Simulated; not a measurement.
The input (input.yaml):

```yaml
crystal:
  periodic: [false, false, false]
  atoms:
    - { symbol: "N", position_ang: [-0.1077, -1.5047, 0.9154] }
    - { symbol: C, position_ang: [0.6348, -0.4799, 0.3899] }
    - { symbol: C, position_ang: [0.0943, 0.546, -0.236] }
    - { symbol: C, position_ang: [-0.2971, 1.5849, -0.8385] }
    - { symbol: F, position_ang: [0.3671, 2.6886, -0.9961] }
    - { symbol: F, position_ang: [-1.6117, 1.5264, -1.3638] }
    - { symbol: H, position_ang: [0.3354, -2.357, 1.006] }
    - { symbol: H, position_ang: [-1.0303, -1.5187, 0.4517] }
    - { symbol: H, position_ang: [1.7038, -0.5319, 0.6543] }
basis:
  gaussian: { orbitals: STO-3G }
hamiltonian:
  xc: pbe0
  dispersion: d4
relax:
  f_tol: 0.02
  max_steps: 50
```

Command:

```bash
$ dft run input.yaml --threads 1 --pin off --max-ram 2048MiB --backend cpu --events-out ev --progress --plain --runs-dir out
```

Hardware: 1 thread of Arm Neoverse V1, on a shared host.

Problem. Roughly how long does this run take, and how much memory?

Solution. 27 s, with a peak of 0.12 GiB, for 13 ionic steps.
